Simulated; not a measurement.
C2H6, charge -1, doublet, at the geometry of the source list (a state made from the parent by changing its charge; the spin is typed, not shown lowest) (a gas-phase anion, which may not be bound at this level); the program with WB97X/def2-SVPD.

Here is a job for the program.
Input:
```yaml
crystal:
  periodic: [false, false, false]
  atoms:
    - {symbol: C, position_ang: [-0.75270000, 0.10480000, -0.01340000]}
    - {symbol: C, position_ang: [0.75270000, -0.10480000, 0.01340000]}
    - {symbol: H, position_ang: [-1.21990000, -0.55900000, -0.73750000]}
    - {symbol: H, position_ang: [-0.99280000, 1.13000000, -0.28650000]}
    - {symbol: H, position_ang: [-1.18600000, -0.09780000, 0.96360000]}
    - {symbol: H, position_ang: [0.99280000, -1.13000000, 0.28650000]}
    - {symbol: H, position_ang: [1.21990000, 0.55900000, 0.73750000]}
    - {symbol: H, position_ang: [1.18600000, 0.09780000, -0.96360000]}
basis:
  gaussian:
    orbitals: def2-SVPD
hamiltonian:
  xc: {name: wB97X}
total_charge: -1
magnetization: {spin_polarized: true, initial_magnetization: 1}
```

Task: What does the program print? Leave out banner, timings and long lists.

Result: 
```
Functional definition: wB97X
722 factors; their error is unknown
330 factors; integrals over basis functions are off by at most 9.0e-7 eV
mean field evaluation 1: about -2167.0633 eV, gradient 7.4e0 eV
mean field evaluation 2: about -2167.4648 eV, gradient 1.6e0 eV
mean field evaluation 4: about -2167.5060 eV, gradient 1.6e-1 eV
mean field evaluation 8: about -2167.4742 eV, gradient 3.1e-2 eV
mean field evaluation 16: about -2167.4743 eV, gradient 4.4e-5 eV
a density is far from that of the atoms, so the factors are made again for it
888 factors; integrals over basis functions are off by at most 1.0e-3 eV
330 factors; integrals over basis functions are off by at most 8.2e-7 eV
mean field -2167.47426508 eV, -79.6532100749 hartree, gradient 2.4e-5 eV, S^2 0.750681; 0 other end points of the search recorded, 0 dependent functions left out
reference -2167.47426846 eV, -79.6532101990 hartree; 10, 9 occupied and 78, 79 virtual orbitals, 888 factors
Total energy: -2167.47426846 eV, -79.6532101990 hartree
```
